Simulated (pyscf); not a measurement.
•O–SiH₃ (SMILES [O][SiH3]) + F–CH₂–F (SMILES FCF) → HO–SiH₃ (SMILES O[SiH3]) + F–CH•–F (SMILES F[CH]F) (hydrogen abstraction; doublet surface; C–H broken, H–O formed). PySCF, gas phase, ωB97X-D3(BJ)/def2-SVP geometries. Energies in eV from the separated reactants.

```csv
level,barrier,reaction energy
PBE/def2-TZVP,-0.27,-0.70
r²SCAN/def2-TZVP,-0.16,-0.71
B3LYP-D3(BJ)/def2-TZVP,-0.03,-0.63
PBE0-D3(BJ)/def2-TZVP,-0.03,-0.69
M06-2X/def2-TZVP,___,___
HF/def2-TZVP,___,-0.22
```

Question: Some entries are withheld; supply them.

Answer: 
- M06-2X/def2-TZVP, barrier: 0.15
- M06-2X/def2-TZVP, reaction energy: -0.72
- HF/def2-TZVP, barrier: 0.98

At PBE, r²SCAN, B3LYP-D3(BJ) and PBE0-D3(BJ) the saddle geometry, located at ωB97X-D3(BJ) alone, lies under the separated reactants. These are single points on another level's saddle, so they don't show where each level's own saddle lies, or whether it has one. •O–SiH₃ lies 1.08 eV over its isomer HO–SiH₂• (electronic energy, ωB97M-D3(BJ)). One saddle was located; it need not be the lowest between these sides. The angle at the transferred H is 163°.
